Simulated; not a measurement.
System: antifluorite Mg2Ge. Method: r²SCAN (PAW).

Numerical settings: plane-wave cutoff 600 eV, 10×10×10 k mesh, finite displacements, scalar-relativistic PAW data made under PBE.

The cell has the measured lattice parameters. Conventional cell: a = 6.3849 Å, b = 6.3849 Å, c = 6.3849 Å, α = 90.00°, β = 90.00°, γ = 90.00°.

```cif
data_Ge4Mg8
_chemical_formula_sum 'Mg8 Ge4'
_space_group_name_H-M_alt 'Fm-3m'
_space_group_IT_number 225
_space_group_name_Hall '-F 4 2 3'
_cell_length_a 6.38490
_cell_length_b 6.38490
_cell_length_c 6.38490
_cell_angle_alpha 90.000
_cell_angle_beta 90.000
_cell_angle_gamma 90.000
loop_
_atom_site_label
_atom_site_type_symbol
_atom_site_symmetry_multiplicity
_atom_site_Wyckoff_symbol
_atom_site_fract_x
_atom_site_fract_y
_atom_site_fract_z
_atom_site_occupancy
Mg1 Mg 8 c 0.25000 0.25000 0.25000 1
Ge1 Ge 4 a 0.00000 0.00000 0.00000 1
```
(The calculation used a cell of 3 atoms; values per cell refer to that cell.)

Harmonic phonon frequencies (cm⁻¹; i marks an imaginary mode; at Γ without the LO shift):

| q point | frequencies |
|---|---|
| Γ | 0 0 0 217 217 217 259 259 259 |
| X | 128 128 151 156 156 170 263 263 341 |
| L | 93 93 166 221 223 223 234 234 288 |

No imaginary mode appears at these points.

Note: the cell isn't this level's own, so it is under some stress, which shifts stiffness and frequencies.
